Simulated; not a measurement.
Input file:

```yaml
crystal:
  periodic: [false, false, false]
  atoms:
    - {symbol: C, position_ang: [-1.353350, 0.000000, 0.000000]}
    - {symbol: H, position_ang: [-1.716556, 1.027301, 0.000000]}
    - {symbol: H, position_ang: [-1.716556, -0.513650, 0.889668]}
    - {symbol: H, position_ang: [-1.716556, -0.513650, -0.889669]}
    - {symbol: H, position_ang: [0.249650, 0.000000, 0.000000]}
    - {symbol: O, position_ang: [1.324650, 0.000000, 0.000000]}
basis:
  gaussian: {orbitals: def2-SVP, fitting: {mean_field: def2-universal-jkfit}}
magnetization: {spin_polarized: false, initial_magnetization: 2}
correlation: {method: sc_nevpt2, electrons: outside_noble_gas}
output: {forces: true}
```

```sh
$ dft run in.yaml --threads 1 --pin off --events-out ev --progress --plain --max-ram 2393MiB
```

(1) One thing in this input was set wrong on purpose, beside settings that are merely unusual. What is the gravest fault, and what does the program do?

Results:

(1) Method needs an active space. How the run ends: refused.
```
Error: this correlation method needs an active space: name one as the reference
```

Time and hardware: the CCSD(T)/def2-SVP run behind this (6 atoms in its input) lasted 0.03 s of wall time on one thread of Arm Neoverse V2. The host was shared, and the program was a development build.
